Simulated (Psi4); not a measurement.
# H2S2 (SMILES SS) at TPSS/cc-pVTZ (sweep point 5)

What is the vertical electron affinity of H2S2 at TPSS/cc-pVTZ (sweep point 5)? 

Program for the calculation: Psi4 1.11.

4 further runs of the same task are left out: 4 set aside as unsound or not needed.

## (1) The molecule

The species is H2S2 (4 atoms), meant as a singlet with charge 0. As SMILES, `SS`. The coordinates come from a PBE0-D4/def2-TZVP relaxation.

Bond lengths: S1–S2 2.046 Å, S1–H3 1.347 Å, S2–H4 1.347 Å. Angles: S1–S2–H4 98.6°, S2–S1–H3 98.6°.

## (2) The energy at TPSS/cc-pVTZ (sweep point 5)

calc.in

```
memory 1600 MB

molecule {
  0 1
  S      1.48245235    -1.49139075     0.31499845
  S      0.11379931     2.11944123     0.12729195
  H     -0.42598206    -2.55602466     1.61926852
  H     -1.17028849     1.92799308    -2.06159672
  units bohr
  symmetry c1
}

set {
  basis cc-pVTZ
  reference rks
  puream true
  scf_type pk
  dft_radial_points 75
  dft_spherical_points 302
}

energy("tpss")
```

Launch:

```
$ psi4 -n 1 calc.in calc.out
```

calc.out:

```text
[...]
  Running in c1 symmetry.
[...]
  Nuclear repulsion =   85.443143548822533
[...]
  Multiplicity = 1
[...]
  Nalpha       = 17
  Nbeta        = 17
[...]
    Number of basis functions: 96
[...]
   @RKS iter   1:  -797.60255419439943   -6.43767e-02   4.18774e-03 DIIS/ADIIS
[...]
   @RKS iter   8:  -797.66917882411485   -7.87077e-09   3.49150e-07 DIIS
[...]
    Orbital Energies [Eh]
    ---------------------
    Doubly Occupied:
       1A    -88.415733     2A    -88.415731     3A     -7.771543
       4A     -7.771496     5A     -5.754519     6A     -5.754281
       7A     -5.749623     8A     -5.749575     9A     -5.741942
      10A     -5.741942    11A     -0.753604    12A     -0.622014
      13A     -0.423460    14A     -0.375225    15A     -0.329232
      16A     -0.236356    17A     -0.235449
[...]
  @RKS Final Energy:  -797.66917882411485
   => Energetics <=
    Nuclear Repulsion Energy =             85.4431435488225333
    One-Electron Energy =               -1271.0564800375366303
    Two-Electron Energy =                 440.0798075200078756
    DFT Exchange-Correlation Energy =     -52.1356498554085448
    Empirical Dispersion Energy =           0.0000000000000000
    VV10 Nonlocal Energy =                  0.0000000000000000
    Total Energy =                       -797.6691788241148515
[...]
 Multipole Moments:
 ------------------------------------------------------------------------------------
     Multipole            Electronic (a.u.)      Nuclear  (a.u.)        Total (a.u.)
 ------------------------------------------------------------------------------------
 L = 1.  Multiply by 2.5417464519 to convert [e a0] to [Debye]
 Dipole X            :          1.1077689           -1.5340099           -0.4262409
 Dipole Y            :          0.4358458           -0.6035486           -0.1677027
 Dipole Z            :          0.3069549           -0.4250601           -0.1181052
 Magnitude           :                                                    0.4730268
[...]
```

It took 16 s on 1 thread of Intel Xeon at 2.70GHz, shared host; peak memory 0.84 GiB.

## (3) The doublet anion

calc.dat

```
memory 1600 mb

molecule mol {
  -1 2
  S      1.48245235    -1.49139075     0.31499845
  S      0.11379931     2.11944123     0.12729195
  H     -0.42598206    -2.55602466     1.61926852
  H     -1.17028849     1.92799308    -2.06159672
  units bohr
  symmetry c1
}

set {
  basis                cc-pVTZ
  reference            uks
  puream               true
  scf_type             pk
  dft_radial_points    75
  dft_spherical_points 302
  maxiter              100
}

result, w = energy("tpss", return_wfn=True)
```

Launch:

```
$ psi4 -i calc.dat -o calc.out -n 1
```

calc.out:

```text
[...]
  Running in c1 symmetry.
[...]
  Nuclear repulsion =   85.443143548822533
[...]
  Multiplicity = 2
[...]
  Nalpha       = 18
  Nbeta        = 17
[...]
    Number of basis functions: 96
[...]
   @UKS iter   1:  -797.41698527443077    1.21192e-01   6.38617e-03 ADIIS/DIIS
[...]
   @UKS iter   9:  -797.62369325731447   -6.21252e-08   8.83182e-07 DIIS
[...]
   @S^2 Observed:                7.528153039E-01
[...]
    Orbital Energies [Eh]
    ---------------------
    Alpha Occupied:
       1A    -88.145188     2A    -88.145186     3A     -7.504545
       4A     -7.504499     5A     -5.486388     6A     -5.486222
       7A     -5.482901     8A     -5.482782     9A     -5.476306
      10A     -5.476305    11A     -0.506229    12A     -0.380318
      13A     -0.183658    14A     -0.140203    15A     -0.091201
      16A     -0.002240    17A     -0.001147    18A      0.150768
    Alpha Virtual:
      19A      0.188897    20A      0.203958    21A      0.347101
      22A      0.387973    23A      0.409758    24A      0.417638
      25A      0.451957    26A      0.456928    27A      0.471046
[...]
  @UKS Final Energy:  -797.62369325731447
   => Energetics <=
    Nuclear Repulsion Energy =             85.4431435488225333
    One-Electron Energy =               -1279.7311192831602966
    Two-Electron Energy =                 449.0719520113995600
    DFT Exchange-Correlation Energy =     -52.4076695343763319
    Empirical Dispersion Energy =           0.0000000000000000
    VV10 Nonlocal Energy =                  0.0000000000000000
    Total Energy =                       -797.6236932573144713
[...]
 Multipole Moments:
 ------------------------------------------------------------------------------------
     Multipole            Electronic (a.u.)      Nuclear  (a.u.)        Total (a.u.)
 ------------------------------------------------------------------------------------
 L = 1.  Multiply by 2.5417464519 to convert [e a0] to [Debye]
 Dipole X            :          1.2777670           -1.5340099           -0.2562429
 Dipole Y            :          0.5027254           -0.6035486           -0.1008232
 Dipole Z            :          0.3540602           -0.4250601           -0.0709998
 Magnitude           :                                                    0.2843708
[...]
```

Wall time 20 s (1 thread of Intel Xeon at 2.70GHz, shared host); peak memory 0.84 GiB.

## (4) What came out

Level: TPSS/cc-pVTZ (sweep point 5).

| quantity | value |
| --- | --- |
| singlet H2S2: total energy | -797.66918 Eh |
| singlet H2S2: dipole moment | 1.20 D |
| singlet H2S2: HOMO energy | -6.41 eV |
| singlet H2S2: LUMO energy | -1.72 eV |
| singlet H2S2: HOMO–LUMO gap | 4.68 eV |
| doublet anion: total energy | -797.62369 Eh |
| doublet anion: HOMO energy (highest over α and β) | 4.10 eV |
| doublet anion: LUMO energy (lowest over α and β) | 5.07 eV |
| doublet anion: ⟨S²⟩ | 0.753 |
| vertical electron affinity (to the doublet anion) | -1.238 eV |

**Reading.** The anion lies 1.24 eV (29 kcal/mol) above the neutral: the electron isn't bound at this level, and such a value depends on the basis. Without diffuse functions anions come out too high. The HOMO (doublet anion) lies at positive energy, 4.10 eV, as semi-local functionals often give for anions; only total energies tell whether the electron is bound.
